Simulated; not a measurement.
**C2O3S: geometry optimisation**

The task: find the minimum of C2O3S nearest to the start.

Method: RKS PBE-D4/def2-SVPD; program: unnamed code.

### 1 The starting structure

6 atoms, charge 0, spin multiplicity 1.

Atoms are counted from 1 here; the program's logs count them from 0.

Bond lengths: O1–C2 1.174 Å, C2–O3 1.174 Å, O4–C5 1.173 Å, C5–S6 1.577 Å. Angles: O1–C2–O3 179.9°, O4–C5–S6 179.7°.

Coordinates:

```tsv
atom	x (Å)	y (Å)	z (Å)
O1	-0.5563	-0.6323	-2.8789
C2	0.0239	-0.0885	-2.0155
O3	0.6037	0.4565	-1.1516
O4	0.5146	-1.0797	1.7780
C5	0.0337	-0.0311	1.9904
S6	-0.6195	1.3752	2.2777
```

### 2 Relaxation

Input file input.yaml:

```yaml
crystal:
  periodic: [false, false, false]
  atoms:
    - { symbol: O, position_ang: [-0.55634, -0.632305, -2.878885] }
    - { symbol: C, position_ang: [0.023944, -0.08847, -2.015525] }
    - { symbol: O, position_ang: [0.6037, 0.45645, -1.151609] }
    - { symbol: O, position_ang: [0.514614, -1.079704, 1.778003] }
    - { symbol: C, position_ang: [0.033653, -0.031079, 1.990385] }
    - { symbol: S, position_ang: [-0.619472, 1.375208, 2.27773] }
basis:
  gaussian: { orbitals: def2-SVPD }
hamiltonian:
  xc: pbe
  dispersion: d4
output:
  forces: true
relax:
  f_tol: 0.003
  max_steps: 120
```

Launch:

```bash
dft run input.yaml --threads 1 --pin off --max-ram 2560MiB --backend cpu --events-out ev --progress --plain --runs-dir out
```

What it wrote (excerpt; [...] marks lines left out):

```text
Warning: RAYON_NUM_THREADS=1 ignored (pool sized by the plan → 1); use --threads N
[...]
Functional definition: PBE
[...]
1163 factors; their error is unknown
[...]
mean field -19029.73086233 eV, -699.3297103759 hartree, gradient 1.9e-5 eV, S^2 0.000000; 0 other end points of the search recorded, 0 dependent functions left out
[...]
reference -19029.73092415 eV, -699.3297126477 hartree; 26, 26 occupied and 110, 110 virtual orbitals, 1163 factors
relax step   1: F+E_penalty+E_count = -19029.83899328 eV  Δ(F+E_penalty+E_count) = +0.000e0 eV  max|allowed force component| = 2.825e-2 eV/Å  Δτ_max = 0.0000 Å  (31 SCF iters, accepted)
[...]
relax step   8: F+E_penalty+E_count = -19029.84183342 eV  Δ(F+E_penalty+E_count) = -6.706e-4 eV  max|allowed force component| = 1.149e-1 eV/Å  Δτ_max = 0.0545 Å  (33 SCF iters, accepted)
[...]
relax step  15: F+E_penalty+E_count = -19029.85299364 eV  Δ(F+E_penalty+E_count) = -4.175e-3 eV  max|allowed force component| = 2.318e-2 eV/Å  Δτ_max = 0.0870 Å  (41 SCF iters, accepted)
[...]
relax step  22: F+E_penalty+E_count = -19029.85612930 eV  Δ(F+E_penalty+E_count) = -1.813e-4 eV  max|allowed force component| = 8.446e-2 eV/Å  Δτ_max = 0.0294 Å  (33 SCF iters, accepted)
[...]
relax step  29: F+E_penalty+E_count = -19029.85674695 eV  Δ(F+E_penalty+E_count) = -3.318e-6 eV  max|allowed force component| = 4.113e-3 eV/Å  Δτ_max = 0.0095 Å  (33 SCF iters, accepted)
[...]
relax step  30: F+E_penalty+E_count = -19029.85674721 eV  Δ(F+E_penalty+E_count) = -2.581e-7 eV  max|allowed force component| = 5.806e-4 eV/Å  Δτ_max = 0.0015 Å  (35 SCF iters, accepted)
1163 factors; their error is unknown
mean field -19029.74305958 eV, -699.3301586163 hartree, gradient 1.5e-5 eV, S^2 0.000000; 1 other end points of the search recorded, 0 dependent functions left out
[...]
reference -19029.74312046 eV, -699.3301608539 hartree; 26, 26 occupied and 110, 110 virtual orbitals, 1163 factors
Total energy: -19029.85680810 eV, -699.3343387973 hartree
Atom 0 at     0.031118    -1.158788    -2.372303 Å, force     0.000119     0.000165     0.000294 eV/Å
Atom 1 at     0.083089    -0.095085    -1.879614 Å, force    -0.000208     0.000253    -0.000278 eV/Å
Atom 2 at     0.135656     0.973219    -1.393130 Å, force     0.000067    -0.000581     0.000197 eV/Å
Atom 3 at    -0.122335    -0.960322     1.108685 Å, force     0.000234     0.000365    -0.000481 eV/Å
Atom 4 at    -0.087229    -0.014062     1.802985 Å, force    -0.000374    -0.000419     0.000389 eV/Å
Atom 5 at    -0.040201     1.255139     2.733476 Å, force     0.000162     0.000217    -0.000121 eV/Å
Dipole moment:     0.004624     0.143714     0.120198 e Å
```

Run time: 2 min. Hardware: 1 thread of Arm Neoverse V2, shared host; peak memory 0.16 GiB.

Energy and force along the way: (the energy doesn't fall at every step)

```tsv
step	energy from step 1 (eV)	largest force component (eV/Å)
1	0.0000	0.0283
2	-0.0001	0.0156
3	0.0005	0.2460
4	-0.0002	0.0278
5	-0.0003	0.1695
6	-0.0012	0.1134
7	-0.0022	0.0058
8	-0.0028	0.1149
9	-0.0026	0.2757
10	-0.0038	0.0541
11	-0.0044	0.2175
12	-0.0064	0.1717
13	-0.0079	0.2257
14	-0.0098	0.2956
15	-0.0140	0.0232
16	-0.0154	0.0083
17	0.0091	1.2297
18	-0.0162	0.0033
19	-0.0146	0.3702
20	-0.0166	0.0076
21	-0.0170	0.0704
22	-0.0171	0.0845
23	-0.0174	0.0760
24	-0.0176	0.0484
25	-0.0177	0.0419
26	-0.0177	0.0337
27	-0.0177	0.0059
28	-0.0178	0.0034
29	-0.0178	0.0041
30	-0.0178	0.0006
```

Bonds that changed most:

```tsv
bond	before (Å)	after (Å)	change (Å)
C5–S6	1.577	1.574	-0.003
O4–C5	1.173	1.174	+0.001
C2–O3	1.174	1.175	+0.001
O1–C2	1.174	1.173	-0.000
```

### 3 Outcome

| quantity | value |
| --- | --- |
| energy gained | 0.0178 eV |
| root mean square move | 0.696 Å |
| dipole moment | 0.90 D |

In words: Bond lengths: O1–C2 1.173 Å, C2–O3 1.175 Å, O4–C5 1.174 Å, C5–S6 1.574 Å. Angles: O1–C2–O3 179.6°, O4–C5–S6 180.0°. No frequencies were computed here.
